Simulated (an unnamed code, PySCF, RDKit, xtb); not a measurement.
# H4N2O2: a search for the lowest isomer, part 2 of 2

Task: start from the formula H4N2O2, draw up candidate structures, narrow them down in stages, and characterise the one that lies lowest at 298.15 K.

xtb, the unnamed code and PySCF; isolated molecules. The steps go on from the part before.

## Step 10: Energies at the top level

Single points at CCSD(T)/def2-TZVP on the refined geometries decide the order.

c063a, CCSD(T)/def2-TZVP:

The input, input.yaml:

```yaml
crystal:
  periodic: [false, false, false]
  atoms:
    - {symbol: "N", position_ang: [-0.568808, -1.665798, 1.012612]}
    - {symbol: "N", position_ang: [-0.365887, -1.629449, -0.354284]}
    - {symbol: O, position_ang: [0.671429, -0.755034, -0.694172]}
    - {symbol: O, position_ang: [-1.526139, -1.067008, -0.874491]}
    - {symbol: H, position_ang: [-0.639373, -0.712611, 1.392913]}
    - {symbol: H, position_ang: [0.248648, -2.115101, 1.417190]}
    - {symbol: H, position_ang: [0.337631, 0.138786, -0.487358]}
    - {symbol: H, position_ang: [-1.619614, -1.494327, -1.734372]}
basis:
  gaussian:
    orbitals: def2-TZVP
correlation:
  method: ccsd_t
  frozen_orbitals: {"N": 1, H: 0, O: 1}
```

Started as:

```bash
$ dft run input.yaml --threads 1 --pin off --max-ram 2610MiB --events-out events.jsonl --progress --plain --runs-dir runs
```

The log of the run (excerpt; [...] marks lines left out):

```text
Warning: RAYON_NUM_THREADS=1 ignored (pool sized by the plan → 1); use --threads N
Functional definition: HF
  name "HF"
[...]
1019 factors; integrals over basis functions are off by at most 1.3e-3 eV
[...]
mean field -7099.86444092 eV, -260.9152057430 hartree, gradient 1.9e-6 eV, S^2 0.000000; 0 other end points of the search recorded, 0 dependent functions left out
4 core orbitals not correlated: weight in the atoms' cores, before any rotation towards them, 1.000 or more for the frozen orbitals, at most 0.000 for the correlated occupied ones
reference -7099.86444092 eV, -260.9152057430 hartree; 13, 13 occupied and 131, 131 virtual orbitals, 1019 factors
second order -24.33511212 eV of doubles, -0.00000000 eV of singles
cycle   1  -24.09932135 eV  change    2.4e-1 eV  update   9.7e-2
[...]
cycle   9  -24.78699069 eV  change   -8.6e-6 eV  update   2.4e-5
perturbative correction -0.96731885 eV, -0.0355483122 hartree
Total energy: -7125.61875047 eV, -261.8616591620 hartree
```

It took 41 s on 1 thread of Arm Neoverse V2, shared host; peak memory 1.1 GiB.

## Step 11: c735b at CCSD(T)/def2-TZVP

The input, input.yaml:

```yaml
crystal:
  periodic: [false, false, false]
  atoms:
    - symbol: N
      position_ang: [1.269742, -1.065386, 1.790315]
    - symbol: N
      position_ang: [0.083787, -1.572925, 1.359272]
    - symbol: O
      position_ang: [1.874075, -0.258044, 0.769285]
    - symbol: O
      position_ang: [-0.746673, -0.605912, 0.786203]
    - symbol: H
      position_ang: [2.676588, -0.744722, 0.549944]
    - symbol: H
      position_ang: [1.053243, -0.387420, 2.522106]
    - symbol: H
      position_ang: [0.281315, -2.282271, 0.650572]
    - symbol: H
      position_ang: [-0.183591, -0.141229, 0.143564]
basis:
  gaussian:
    orbitals: def2-TZVP
correlation:
  method: ccsd_t
  frozen_orbitals: {"N": 1, H: 0, O: 1}
```

Started as:

```bash
$ dft run input.yaml --threads 1 --pin off --max-ram 2610MiB --events-out events.jsonl --progress --plain --runs-dir runs
```

The log of the run (excerpt; [...] marks lines left out):

```text
Warning: RAYON_NUM_THREADS=1 ignored (pool sized by the plan → 1); use --threads N
[... 2 set-up lines as earlier in the session ...]
[...]
1019 factors; integrals over basis functions are off by at most 1.1e-3 eV
[...]
mean field -7099.74224154 eV, -260.9107149986 hartree, gradient 4.2e-6 eV, S^2 0.000000; 0 other end points of the search recorded, 0 dependent functions left out
4 core orbitals not correlated: weight in the atoms' cores, before any rotation towards them, 1.000 or more for the frozen orbitals, at most 0.000 for the correlated occupied ones
reference -7099.74224154 eV, -260.9107149986 hartree; 13, 13 occupied and 131, 131 virtual orbitals, 1019 factors
second order -24.33136005 eV of doubles, -0.00000000 eV of singles
cycle   1  -24.10104134 eV  change    2.3e-1 eV  update   9.8e-2
[...]
cycle   9  -24.79358240 eV  change   -1.2e-5 eV  update   2.9e-5
perturbative correction -0.96448528 eV, -0.0354441804 hartree
Total energy: -7125.50030923 eV, -261.8573065266 hartree
```

Wall time 41 s (1 thread of Arm Neoverse V2, shared host); peak memory 1.1 GiB.

## Step 12: Putting it together

Energies in kcal/mol from c063a; G adds the thermal terms to the CCSD(T)/def2-TZVP energy. The columns left of the relaxed level are at the tight-binding geometries.

| label | SMILES | spin | GFN2-xTB | HF/STO-3G | r2SCAN-D4/def2-SVP | PBE0-D3(BJ)/def2-SVP | HF/def2-TZVP | MP2/def2-TZVP | CCSD(T)/def2-TZVP | G | share at equilibrium | T1 |
| --- | --- | --- | --- | --- | --- | --- | --- | --- | --- | --- | --- | --- |
| c063a | NN(O)O | singlet | 0.0 | 0.0 | 0.0 | 0.0 | 0.0 | 0.0 | 0.0 | 0.0 | 99.9 % | 0.012 |
| c735b | ONNO | singlet | 5.8 | 11.6 | 2.6 | 2.4 | 2.8 | 2.9 | 2.7 | 4.1 | 0.1 % | 0.012 |
| c735c | ONNO | singlet | 6.6 | 3.7 | 3.6 | 3.8 | 2.6 | 4.2 | 3.9 | 4.8 | < 0.1 % | 0.012 |

Lowest found: c063a, `NN(O)O`, a singlet of point group C1. Bond lengths: N1–N2 1.382 Å, N2–O3 1.399 Å, N2–O4 1.390 Å, N1–H5 1.029 Å, N1–H6 1.017 Å, O3–H7 0.976 Å, O4–H8 0.965 Å. Angles: N1–N2–O3 111.4°, N1–N2–O4 105.0°, O3–N2–O4 106.0°, N2–N1–H5 110.6°, N2–N1–H6 106.7°, N2–O3–H7 105.5°, N2–O4–H8 103.6°, H5–N1–H6 108.5°.

```xyz
8

N    -0.5688   -1.6658    1.0126
N    -0.3659   -1.6294   -0.3543
O     0.6714   -0.7550   -0.6942
O    -1.5261   -1.0670   -0.8745
H    -0.6394   -0.7126    1.3929
H     0.2486   -2.1151    1.4172
H     0.3376    0.1388   -0.4874
H    -1.6196   -1.4943   -1.7344
```

## Step 13: Density, orbitals and dipole (PBE0/def2-TZVPD)

The input, input.yaml:

```yaml
crystal:
  periodic: [false, false, false]
  atoms:
    - {symbol: N, position_ang: [-0.568808, -1.665798, 1.012612]}
    - {symbol: N, position_ang: [-0.365887, -1.629449, -0.354284]}
    - {symbol: O, position_ang: [0.671429, -0.755034, -0.694172]}
    - {symbol: O, position_ang: [-1.526139, -1.067008, -0.874491]}
    - {symbol: H, position_ang: [-0.639373, -0.712611, 1.392913]}
    - {symbol: H, position_ang: [0.248648, -2.115101, 1.417190]}
    - {symbol: H, position_ang: [0.337631, 0.138786, -0.487358]}
    - {symbol: H, position_ang: [-1.619614, -1.494327, -1.734372]}
basis:
  gaussian: {orbitals: def2-TZVPD}
hamiltonian: {xc: pbe0}
output: {forces: true, orbitals: {seedname: orbitals}}
```

Started as:

```bash
$ dft run input.yaml --threads 1 --pin off --max-ram 2610MiB --events-out events.jsonl --progress --plain --runs-dir runs
```

The log of the run (excerpt; [...] marks lines left out):

```text
Warning: RAYON_NUM_THREADS=1 ignored (pool sized by the plan → 1); use --threads N
[... 2 set-up lines as earlier in the session ...]
[...]
930 factors; their error is unknown
[...]
mean field -7131.05958196 eV, -262.0616060312 hartree, gradient 1.9e-5 eV, S^2 0.000000; 0 other end points of the search recorded, 0 dependent functions left out
[...]
reference -7131.05962106 eV, -262.0616074683 hartree; 17, 17 occupied and 173, 173 virtual orbitals, 930 factors
[...]
Atom 3 at    -1.526139    -1.067008    -0.874491 Å, force    -0.276284     0.078319    -0.118134 eV/Å
Atom 4 at    -0.639373    -0.712611     1.392913 Å, force    -0.001563    -0.192162    -0.051807 eV/Å
Atom 5 at     0.248648    -2.115101     1.417190 Å, force    -0.156801     0.075352    -0.117478 eV/Å
Atom 6 at     0.337631     0.138786    -0.487358 Å, force     0.108160    -0.057215    -0.047246 eV/Å
Atom 7 at    -1.619614    -1.494327    -1.734372 Å, force     0.005027     0.054636     0.083131 eV/Å
Dipole moment:     0.023174     0.224336     0.079492 e Å
```

Wall time 5.1 s (1 thread of Arm Neoverse V2, shared host).

## Step 14: Frequencies after a tight-binding relaxation (GFN2-xTB)

The input, start.xyz:

```xyz
8
c063a
N     -0.568808    -1.665798     1.012612
N     -0.365887    -1.629449    -0.354284
O      0.671429    -0.755034    -0.694172
O     -1.526139    -1.067008    -0.874491
H     -0.639373    -0.712611     1.392913
H      0.248648    -2.115101     1.417190
H      0.337631     0.138786    -0.487358
H     -1.619614    -1.494327    -1.734372
```

Started as:

```bash
$ xtb start.xyz --gfn 2 --ohess tight
```

The log of the run (excerpt; [...] marks lines left out):

```text
[...]
         ::                     SUMMARY                     ::
         :::::::::::::::::::::::::::::::::::::::::::::::::::::
         :: total energy             -15.893110502453 Eh    ::
         :: gradient norm              0.000350957459 Eh/a0 ::
         :: HOMO-LUMO gap              8.482331093626 eV    ::
         ::.................................................::
         :: SCC energy               -15.973954777592 Eh    ::
         :: -> isotropic ES            0.045271189191 Eh    ::
         :: -> anisotropic ES         -0.000582912641 Eh    ::
         :: -> anisotropic XC          0.009252252288 Eh    ::
         :: -> dispersion             -0.002716004195 Eh    ::
         :: repulsion energy           0.080844275139 Eh    ::
         :: add. restraining           0.000000000000 Eh    ::
         :: total charge              -0.000000000000 e     ::
         :::::::::::::::::::::::::::::::::::::::::::::::::::::
[...]
          | TOTAL ENERGY              -15.893110502453 Eh   |
          | TOTAL ENTHALPY            -15.830253088146 Eh   |
          | TOTAL FREE ENERGY         -15.863282043645 Eh   |
          | GRADIENT NORM               0.000351011633 Eh/α |
[...]
```

## Step 15: Electronic excitations (TD-PBE0/def2-SVPD)

An in-house driver calls PySCF's response routines at TD-PBE0/def2-SVPD; it has no typed input.

The log of the run:

```text
coarse grid: 6776 points
cycle   1  E = -261.6082185099  dE =  5.850e-01  |g| = 8.216e-01  |ddm| = 3.074e+00
cycle   2  E = -261.4541967148  dE =  1.540e-01  |g| = 1.252e+00  |ddm| = 1.634e+00
cycle   3  E = -261.7329298864  dE = -2.787e-01  |g| = 9.732e-02  |ddm| = 9.237e-01
cycle   4  E = -261.7346339664  dE = -1.704e-03  |g| = 3.914e-02  |ddm| = 1.855e-01
cycle   5  E = -261.7349605042  dE = -3.265e-04  |g| = 9.544e-03  |ddm| = 6.460e-02
cycle   6  E = -261.7349779465  dE = -1.744e-05  |g| = 2.889e-03  |ddm| = 1.270e-02
cycle   7  E = -261.7349794387  dE = -1.492e-06  |g| = 9.723e-04  |ddm| = 3.130e-03
final grid: 65888 points
cycle   8  E = -261.7728342205  dE = -1.400e-05  |g| = 8.930e-03  |ddm| = 3.362e-02
cycle   9  E = -261.7728106999  dE =  2.352e-05  |g| = 1.429e-02  |ddm| = 2.122e-02
cycle  10  E = -261.7728496572  dE = -3.896e-05  |g| = 5.237e-04  |ddm| = 1.241e-02
cycle  11  E = -261.7728497050  dE = -4.779e-08  |g| = 1.817e-04  |ddm| = 7.472e-04
cycle  12  E = -261.7728497114  dE = -6.319e-09  |g| = 3.840e-05  |ddm| = 2.629e-04
cycle  13  E = -261.7728497116  dE = -2.385e-10  |g| = 1.785e-05  |ddm| = 5.045e-05
converged SCF energy = -261.7728497116

Static polarisability (au): isotropic 32.510, principal 29.120 33.292 35.119

Singlet excitations
state   eV       nm        f      main configurations
  1   6.8273    181.6   0.05167   H->L 0.94
  2   6.9139    179.3   0.00525   H-1->L 0.93
  3   7.4271    166.9   0.06163   H->L+1 0.89
  4   7.6796    161.4   0.00173   H-1->L+1 0.84
  5   7.9903    155.2   0.03709   H->L+2 0.82
  6   8.1643    151.9   0.01369   H-1->L+2 0.83, H->L+2 0.10
  7   8.3956    147.7   0.01782   H-2->L 0.83
  8   8.5668    144.7   0.01271   H->L+4 0.84

Triplet excitations (Tamm-Dancoff, eV): 6.4268 6.6352 6.8895
```

The roots found:

| excited state | energy (eV) | strength |
| --- | --- | --- |
| 1 | 6.827 | 0.0517 |
| 2 | 6.914 | 0.0053 |
| 3 | 7.427 | 0.0616 |
| 4 | 7.680 | 0.0017 |
| 5 | 7.990 | 0.0371 |
| 6 | 8.164 | 0.0137 |
| 7 | 8.396 | 0.0178 |
| 8 | 8.567 | 0.0127 |

## Step 16: NMR shieldings (GIAO PBE0/pcSseg-1)

An in-house driver calls PySCF's response routines at GIAO PBE0/pcSseg-1; it has no typed input.

The log of the run:

```text
coarse grid: 6776 points
cycle   1  E = -261.7462645233  dE =  6.220e-01  |g| = 8.760e-01  |ddm| = 2.462e+00
cycle   2  E = -261.5973494274  dE =  1.489e-01  |g| = 1.301e+00  |ddm| = 1.109e+00
cycle   3  E = -261.8783605443  dE = -2.810e-01  |g| = 1.117e-01  |ddm| = 6.545e-01
cycle   4  E = -261.8805541551  dE = -2.194e-03  |g| = 4.264e-02  |ddm| = 1.106e-01
cycle   5  E = -261.8809232301  dE = -3.691e-04  |g| = 8.052e-03  |ddm| = 3.515e-02
cycle   6  E = -261.8809347584  dE = -1.153e-05  |g| = 2.032e-03  |ddm| = 6.508e-03
cycle   7  E = -261.8809354444  dE = -6.860e-07  |g| = 7.961e-04  |ddm| = 1.726e-03
final grid: 65888 points
cycle   8  E = -261.9196340904  dE = -1.296e-05  |g| = 9.214e-03  |ddm| = 1.443e-02
cycle   9  E = -261.9196115812  dE =  2.251e-05  |g| = 1.452e-02  |ddm| = 1.251e-02
cycle  10  E = -261.9196492839  dE = -3.770e-05  |g| = 5.254e-04  |ddm| = 7.708e-03
cycle  11  E = -261.9196493251  dE = -4.126e-08  |g| = 2.130e-04  |ddm| = 3.833e-04
cycle  12  E = -261.9196493333  dE = -8.226e-09  |g| = 4.303e-05  |ddm| = 1.379e-04
cycle  13  E = -261.9196493336  dE = -2.908e-10  |g| = 1.710e-05  |ddm| = 3.657e-05
converged SCF energy = -261.9196493336

GIAO shielding tensors (ppm)
atom      isotropic    diamagn.    paramagn.     s11        s22        s33       span
  0 N      130.665     313.067    -182.402     48.352    115.106    228.538    180.186
  1 N       18.938     305.110    -286.172    -20.703      4.463     73.054     93.757
  2 O       75.463     390.009    -314.546    -70.532     43.425    253.496    324.028
  3 O      125.680     388.286    -262.606    -47.675    135.528    289.188    336.863
  4 H       28.611      29.456      -0.845     25.302     26.843     33.688      8.386
  5 H       27.585      29.505      -1.921     22.952     24.913     34.889     11.937
  6 H       28.889      30.509      -1.619     25.289     27.590     33.788      8.499
  7 H       26.052      30.863      -4.811     20.415     22.645     35.096     14.681
```

Isotropic shieldings, averaged over atoms that the bond graph makes equivalent (absolute, not shifts):

| atoms | shielding (ppm) |
| --- | --- |
| N1 | 130.7 |
| N2 | 18.9 |
| O3, O4 | 100.6 |
| H5, H6 | 28.10 |
| H7, H8 | 27.47 |

## Step 17: The cation at the same geometry (PBE0/def2-TZVPD)

The input, input.yaml:

```yaml
crystal:
  periodic: [false, false, false]
  atoms:
    - symbol: "N"
      position_ang: [-0.568808, -1.665798, 1.012612]
    - symbol: N
      position_ang: [-0.365887, -1.629449, -0.354284]
    - symbol: O
      position_ang: [0.671429, -0.755034, -0.694172]
    - symbol: O
      position_ang: [-1.526139, -1.067008, -0.874491]
    - symbol: H
      position_ang: [-0.639373, -0.712611, 1.392913]
    - symbol: H
      position_ang: [0.248648, -2.115101, 1.417190]
    - symbol: H
      position_ang: [0.337631, 0.138786, -0.487358]
    - symbol: H
      position_ang: [-1.619614, -1.494327, -1.734372]
basis:
  gaussian:
    orbitals: def2-TZVPD
total_charge: 1
hamiltonian:
  xc: pbe0
magnetization:
  spin_polarized: true
  initial_magnetization: 1
```

Started as:

```bash
$ dft run input.yaml --threads 1 --pin off --max-ram 2610MiB --events-out events.jsonl --progress --plain --runs-dir runs
```

The log of the run (excerpt; [...] marks lines left out):

```text
Warning: RAYON_NUM_THREADS=1 ignored (pool sized by the plan → 1); use --threads N
[... 2 set-up lines as earlier in the session ...]
[...]
930 factors; their error is unknown
[...]
mean field -7120.95122101 eV, -261.6901306181 hartree, gradient 1.3e-5 eV, S^2 0.754487; 2 other end points of the search recorded, 0 dependent functions left out
reference -7120.95125560 eV, -261.6901318892 hartree; 17, 16 occupied and 173, 174 virtual orbitals, 930 factors
Total energy: -7120.95125560 eV, -261.6901318892 hartree
```

It took 20 s on 1 thread of Arm Neoverse V2, shared host; peak memory 0.56 GiB.

Difference from the parent: 10.11 eV.

## Step 18: The anion at the same geometry (PBE0/def2-TZVPD)

The input, input.yaml:

```yaml
crystal:
  periodic: [false, false, false]
  atoms:
    - {symbol: N, position_ang: [-0.568808, -1.665798, 1.012612]}
    - {symbol: N, position_ang: [-0.365887, -1.629449, -0.354284]}
    - {symbol: O, position_ang: [0.671429, -0.755034, -0.694172]}
    - {symbol: O, position_ang: [-1.526139, -1.067008, -0.874491]}
    - {symbol: H, position_ang: [-0.639373, -0.712611, 1.392913]}
    - {symbol: H, position_ang: [0.248648, -2.115101, 1.417190]}
    - {symbol: H, position_ang: [0.337631, 0.138786, -0.487358]}
    - {symbol: H, position_ang: [-1.619614, -1.494327, -1.734372]}
basis:
  gaussian:
    orbitals: def2-TZVPD
total_charge: -1
magnetization:
  spin_polarized: true
  initial_magnetization: 1
hamiltonian:
  xc: {name: PBE0}
scf:
  lower_state_search: "off"
```

Started as:

```bash
$ dft run input.yaml --threads 1 --pin off --max-ram 2610MiB --events-out events.jsonl --progress --plain --runs-dir runs
```

The log of the run (excerpt; [...] marks lines left out):

```text
Warning: RAYON_NUM_THREADS=1 ignored (pool sized by the plan → 1); use --threads N
[... 2 set-up lines as earlier in the session ...]
[...]
930 factors; their error is unknown
[...]
a density is far from that of the atoms, so the factors are made again for it
1334 factors; integrals over basis functions are off by at most 1.3e-3 eV
mean field -7129.92187241 eV, -262.0197959766 hartree, gradient 9.6e-6 eV, S^2 0.750575; 0 other end points of the search recorded, 0 dependent functions left out
reference -7129.92190223 eV, -262.0197970724 hartree; 18, 17 occupied and 172, 173 virtual orbitals, 1334 factors
Total energy: -7129.92190223 eV, -262.0197970724 hartree
Checks for a lower state left out: stability, starts, cluster_reference, orbital_swaps, neighbouring_geometries, increment
```

Wall time 11 s (1 thread of Arm Neoverse V2, shared host).

Parent less the species with the added electron: -1.14 eV. The extra electron isn't bound at this geometry, so the number measures the basis, not the molecule.

## Step 19: The triplet at the same geometry (PBE0/def2-TZVPD)

The input, input.yaml:

```yaml
crystal:
  periodic: [false, false, false]
  atoms:
    - symbol: N
      position_ang: [-0.568808, -1.665798, 1.012612]
    - symbol: N
      position_ang: [-0.365887, -1.629449, -0.354284]
    - symbol: O
      position_ang: [0.671429, -0.755034, -0.694172]
    - symbol: O
      position_ang: [-1.526139, -1.067008, -0.874491]
    - symbol: H
      position_ang: [-0.639373, -0.712611, 1.392913]
    - symbol: H
      position_ang: [0.248648, -2.115101, 1.417190]
    - symbol: H
      position_ang: [0.337631, 0.138786, -0.487358]
    - symbol: H
      position_ang: [-1.619614, -1.494327, -1.734372]
basis:
  gaussian:
    orbitals: def2-TZVPD
magnetization:
  spin_polarized: true
  initial_magnetization: 2
hamiltonian:
  xc: {name: PBE0}
```

Started as:

```bash
$ dft run input.yaml --threads 1 --pin off --max-ram 2610MiB --events-out events.jsonl --progress --plain --runs-dir runs
```

The log of the run (excerpt; [...] marks lines left out):

```text
Warning: RAYON_NUM_THREADS=1 ignored (pool sized by the plan → 1); use --threads N
[... 2 set-up lines as earlier in the session ...]
[...]
930 factors; their error is unknown
[...]
mean field -7124.70991017 eV, -261.8282598970 hartree, gradient 7.5e-6 eV, S^2 2.004724; 7 other end points of the search recorded, 0 dependent functions left out
reference -7124.70994288 eV, -261.8282610989 hartree; 18, 16 occupied and 172, 174 virtual orbitals, 930 factors
Total energy: -7124.70994288 eV, -261.8282610989 hartree
```

Wall time 31 s (1 thread of Arm Neoverse V2, shared host); peak memory 0.57 GiB.

It lies 6.35 eV above the singlet.

## Step 20: Stability of the closed-shell solution (PBE0/def2-SVP)

The input, job.py:

```python
from pyscf import gto, dft

mol = gto.M(
    atom='''
N   -0.568808  -1.665798   1.012612
N   -0.365887  -1.629449  -0.354284
O    0.671429  -0.755034  -0.694172
O   -1.526139  -1.067008  -0.874491
H   -0.639373  -0.712611   1.392913
H    0.248648  -2.115101   1.417190
H    0.337631   0.138786  -0.487358
H   -1.619614  -1.494327  -1.734372
''',
    max_memory=1860,
    verbose=3,
    spin=0,
    basis='def2-svp',
)

ks = dft.RKS(mol)
ks.xc = 'pbe0'
ks = ks.density_fit(auxbasis='def2-universal-jkfit')
ks.max_cycle = 100
ks.grids.level = 3
ks.kernel()
if not ks.converged:
    ks = ks.newton().run(ks.mo_coeff, ks.mo_occ)

e_final = ks.e_tot
print('E(%s) = %.9f' % ('PBE0', e_final))
mo_i, mo_e, stable_i, stable_e = ks.stability(internal=True, external=True, return_status=True)
print('stable: internal', stable_i, 'external', stable_e)
```

Started as:

```bash
$ OMP_NUM_THREADS=1 python job.py
```

The log of the run:

```text
converged SCF energy = -261.742370339976
E(PBE0) = -261.742370340
<class 'pyscf.df.df_jk.DFRKS'> wavefunction is stable in the internal stability analysis
<class 'pyscf.df.df_jk.DFRKS'> wavefunction is stable in the real -> complex stability analysis
<class 'pyscf.df.df_jk.DFRKS'> wavefunction is stable in the RHF/RKS -> UHF/UKS stability analysis
stable: internal True external True
```

## Step 21: What came out

This closing draws on all 2 parts.

| quantity | value |
| --- | --- |
| lowest structure found | NN(O)O, singlet, C1 |
| next finalist | ONNO, singlet, 4.1 kcal/mol higher in G |
| share at equilibrium, among the finalists | 99.9 % |
| funnel | 13 starts, 12 minima at GFN2-xTB, 11 screening runs, 1 rescued, 5 relaxed, 3 ranked |
| harmonic wavenumbers, lowest and highest (PBE0-D3(BJ)/def2-SVP) | 241 and 3866 cm⁻¹ |
| rotational constants, same geometry | 0.3482, 0.3357, 0.1926 cm⁻¹ |
| dipole moment (PBE0/def2-TZVPD) | 1.15 D |
| HOMO energy (PBE0/def2-TZVPD) | -7.62 eV |
| LUMO energy (PBE0/def2-TZVPD) | 0.09 eV |
| HOMO–LUMO gap (PBE0/def2-TZVPD) | 7.71 eV |
| lowest excitation (TD-PBE0/def2-SVPD) | 6.83 eV (f = 0.052) |
| strongest of the states computed, same level | 7.43 eV (f = 0.062) |
| lowest triplet excitation, same level, Tamm-Dancoff | 6.43 eV |
| vertical ionisation energy | 10.11 eV |
| vertical electron affinity | -1.14 eV (unbound: the value depends on the basis) |
| vertical triplet less singlet | +6.35 eV |

**Reading.** The lowest structure found is `NN(O)O`. Among the finalists first place is clear (4.1 kcal/mol); structures outside the list aren't covered. GFN2-xTB, HF/STO-3G, r2SCAN-D4/def2-SVP, PBE0-D3(BJ)/def2-SVP, HF/def2-TZVP and MP2/def2-TZVP already put its bonding pattern lowest among the structures in one piece. The search is not exhaustive (a finite list of starts, one conformer a finalist), so a lower isomer can't be ruled out. Patterns outside the rules of the enumeration were met only by chance. The lowest isomer need not be the one that is made and kept in a bottle, which depends on barriers.
